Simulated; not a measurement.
The gradient vanishes at this geometry of SH2.

```xyz
3

S      0.0000     0.0000     0.0000
H      0.0000     0.0000     1.3186
H      0.0000     0.0000    -1.3186
```
Charge 0, spin multiplicity 1.

### Question
Is this stationary point a minimum or a saddle point for frozen-core CCSD(T)/def2-TZVP, restricted? Give the evidence from the Hessian.

### Answer
Saddle of order 2, 1867i, 1867i cm⁻¹. Modes (cm⁻¹): 1867i, 1867i, 2812, 2965. The lowest imaginary mode moves mainly H2, H3. Stepping along it and relaxing lowers the energy by 70.5 kcal/mol: the bonds are kept, in a shape that is bent, 93° (that point against this one: sorted bond angles differing by up to 87°), and the point group is then C2v (minimum). At the first point: The log notes that the restricted HF determinant, a minimum among restricted ones, is lowered by spin polarisation, as is common in HF with low-lying triplets, stretched bonds or diradicals.
